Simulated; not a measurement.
Reaction: C2H7N (N-methylmethanamine, SMILES CNC) → C2H6N (SMILES [N](C)C, doublet) + H (doublet) (the H-N bond breaks)
Each species at its own B3LYP-D3(BJ)/def2-TZVP minimum.

Property: bond dissociation energy (0 K, harmonic B3LYP-D3(BJ) zero-point energies), in kJ/mol. Open shells are spin-unrestricted; no spin-orbit coupling. CBS(X,Y): correlation extrapolated as X^-3, Hartree-Fock from the larger set. A bracket is a step between two methods taken in the basis named. The functionals are non-relativistic, so their misses hold any scalar relativity. 'core' is core correlation in cc-pwCVTZ, 'X2C' scalar relativity in cc-pVTZ-DK, both at CCSD(T). Where a partner has so few electrons that a lower coupled-cluster level is exact, that level stands in.

CCSD(T)/CBS(cc-pVTZ,cc-pVQZ) + [CCSDT(Q) - CCSD(T)]/cc-pVDZ + core + X2C gives 387.1 kJ/mol.

Question: How far off this value is PBE/def2-TZVPD, in which direction, and which of these levels come nearer: B3LYP/def2-TZVPD, CCSD(T)/CBS(cc-pVTZ,cc-pVQZ) + core + X2C?

Answer: PBE gives 362.5 kJ/mol, 24.6 kJ/mol below it. Differences of the others: B3LYP/def2-TZVPD -19.7; CCSD(T)/CBS(cc-pVTZ,cc-pVQZ) + core + X2C 0.4 kJ/mol. Nearer than PBE: B3LYP/def2-TZVPD, CCSD(T)/CBS(cc-pVTZ,cc-pVQZ) + core + X2C.
